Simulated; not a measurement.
Frontier orbitals of CHF3O, SMILES `OC(F)(F)F`.

```xyz
6

O     0.752    0.231   -0.755
C    -0.268   -0.131    0.035
F     0.119   -0.955    1.019
F    -1.170   -0.750   -0.702
F    -0.849    0.921    0.627
H     1.417    0.684   -0.224
```

Total charge 0; spin multiplicity 1. All single points use the PBE0-D4/def2-TZVP geometry. It is one conformer, not always the lowest. Basis def2-TZVPP.

| functional | HOMO (eV) | LUMO (eV) |
| --- | --- | --- |
| PBE0 | -10.57 | 0.70 |

Question: Give HOMO and LUMO (eV) with LDA (SPW92), PBE, revPBE, BLYP, r2SCAN, B97M-V, B3LYP, r2SCANh, r2SCAN0, HSE06 (plane-wave form), BHLYP, CAM-B3LYP, LC-ωPBE, ωB97X-V, ωB97M-V, HF. (Estimate.)

Answer: The calculation gave: 
```json
{"functional": "LDA (SPW92)", "HOMO": "-8.82", "LUMO": "-0.32"}
{"functional": "PBE", "HOMO": "-8.57", "LUMO": "-0.20"}
{"functional": "revPBE", "HOMO": "-8.48", "LUMO": "-0.15"}
{"functional": "BLYP", "HOMO": "-8.52", "LUMO": "-0.32"}
{"functional": "r2SCAN", "HOMO": "-9.06", "LUMO": "0.64"}
{"functional": "B97M-V", "HOMO": "-9.21", "LUMO": "0.14"}
{"functional": "B3LYP", "HOMO": "-10.28", "LUMO": "0.25"}
{"functional": "r2SCANh", "HOMO": "-9.80", "LUMO": "0.90"}
{"functional": "r2SCAN0", "HOMO": "-10.92", "LUMO": "1.27"}
{"functional": "HSE06 (plane-wave form)", "HOMO": "-10.15", "LUMO": "0.34"}
{"functional": "BHLYP", "HOMO": "-12.54", "LUMO": "1.26"}
{"functional": "CAM-B3LYP", "HOMO": "-12.16", "LUMO": "1.40"}
{"functional": "LC-ωPBE", "HOMO": "-13.50", "LUMO": "2.82"}
{"functional": "ωB97X-V", "HOMO": "-13.15", "LUMO": "2.64"}
{"functional": "ωB97M-V", "HOMO": "-13.09", "LUMO": "2.12"}
{"functional": "HF", "HOMO": "-15.65", "LUMO": "3.37"}
```

B3LYP here is the variant with VWN-RPA as its local correlation; programs differ in this. LC-ωPBE has ω = 0.4 bohr⁻¹. Positive LUMOs are unbound and depend on the basis.

Wall times of runs on this molecule (6 atoms): PBE0-D4/def2-TZVPP single point, 1.6 s; B97M-V/def2-TZVPP single point, 3.9 s; wB97X-V/def2-TZVPP single point, 4.1 s; wB97M-V/def2-TZVPP single point, 5.5 s; PBE0-D4/def2-TZVP relaxation, 16 s; PBE0-D4/def2-TZVP vibrational analysis, 60 s. They ran on 2 threads (processor not recorded). The program was a development build.
